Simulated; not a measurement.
# SiOF (sextet): trial inputs and their diagnosis

2 inputs are run for SiOF (sextet) as typed; the log has to tell whether the result can be used and what must change.

Method: the settings change from run to run; program: unnamed code, Gaussian basis.

32 further runs of the same task are left out: 12 for a known fault of the program, 7 that didn't finish, 13 set aside as unsound or not needed.

## 1. What is computed

The geometry is a PBE0/def2-TZVP stationary point (not a proven minimum) of the parent state, kept for this charge and spin.

3 atoms, charge 0, spin multiplicity 6.

Atoms are counted from 1 here; the program's logs count them from 0.

Bond lengths: F1–Si3 1.602 Å, O2–Si3 1.725 Å. Angles: F1–Si3–O2 115.7°.

## 2. Attempt 1

Input file in.yaml:

```yaml
crystal:
  periodic: [false, false, false]
  atoms:
    - {symbol: F, position_ang: [0.000000, 0.390347, 1.310206]}
    - {symbol: O, position_ang: [0.000000, 0.397529, -1.506653]}
    - {symbol: Si, position_ang: [0.000000, -0.490510, -0.027996]}
basis:
  gaussian: {orbitals: "6-31G*"}
magnetization: {spin_polarized: true, initial_magnetization: 5}
correlation: {method: bccd_t, electrons: outside_noble_gas}
accuracy: high
scf: {lower_state_search: off}
symmetry: c1
```

Launch:

```console
$ dft run in.yaml --threads 1 --pin off --events-out ev --progress --plain --max-ram 2393MiB
```

The log of the run:

```text
Error: YAML parse error: error: line 13 column 1: unknown field `symmetry`, expected one of crystal, accuracy, basis, kpoints, hamiltonian, magnetization, projection, total_charge, correlation, batch, efield, external_charges, scf, relax, neb, saddle, md, ramp, phonons, dielectric, real_time, elastic, magnetic_configurations, gw, evaluate, workflow, output, checkpoint, execution
  --> <input>:13:1
   |
11 | accuracy: high
12 | scf: {lower_state_search: off}
13 | symmetry: c1
   | ^ unknown field `symmetry`, expected one of crystal, accuracy, basis, kpoints, hamiltonian, magnetization, projection, total_charge, correlation, batch, efield, external_charges, scf, relax, neb, saddle, md, ramp, phonons, dielectric, real_time, elastic, magnetic_configurations, gw, evaluate, workflow, output, checkpoint, execution
```

It took 0.03 s on 1 thread of Arm Neoverse V1, shared host.

Diagnosis: The run was refused. The input holds a key that the program doesn't read here. Cure: remove it or spell it as the reference does.

## 3. Attempt 2

Input file in.yaml:

```yaml
crystal:
  periodic: [false, false, false]
  atoms:
    - {symbol: F, position_ang: [0.000000, 0.390347, 1.310206]}
    - {symbol: O, position_ang: [0.000000, 0.397529, -1.506653]}
    - {symbol: Si, position_ang: [0.000000, -0.490510, -0.027996]}
basis:
  gaussian: {orbitals: 6-31G, fitting: {mean_field: def2-universal-jkfit}}
magnetization: {spin_polarized: false, initial_magnetization: 6}
correlation: {method: sc_nevpt2, electrons: outside_noble_gas, active_space: {window: {electrons: 5, orbitals: 8}}}
```

Launched as before.

The log of the run:

```text
Error: a molecule whose nuclei and cores have a total charge of 31 cannot have a net charge of 0 together with 6 unpaired electrons
```

It took 0.03 s on 1 thread of Arm Neoverse V1, shared host.

**Diagnosis.** The run was refused. The number of unpaired electrons doesn't fit the electron count. Fix: make charge and initial_magnetization agree.

## 4. Summary

```csv
attempt,level,ended,cause,time
1,BCCD(T) on UHF/6-31G*,refused,the input holds a key that the program doesn't read here,0.03 s
2,"NEVPT2(5,8)/6-31G",refused,the number of unpaired electrons doesn't fit the electron count,0.03 s
```

2 refused.
